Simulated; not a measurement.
**Smallest direct gap on the k points sampled of CdGa₂Te₄ (I-4, No. 82) at several levels of theory**

No measured value is used here.

Q: Put these levels in order of the smallest direct gap on the k points sampled that they give for CdGa₂Te₄ (I-4, No. 82), smallest first: PBE0, r²SCAN, r²SCAN0.

A: r²SCAN (1.82 eV), PBE0 (2.79 eV), r²SCAN0 (3.07 eV)

Computed values are for a static lattice. Levels without +SOC have no spin–orbit coupling; where heavier elements are present it shifts gaps, mostly down, and can invert bands.  Values are at the measured cell. Cutoffs and k meshes differ between the levels. The program's density-functional and Hartree–Fock values are scalar-relativistic unless marked +SOC, with PAW data made under PBE.
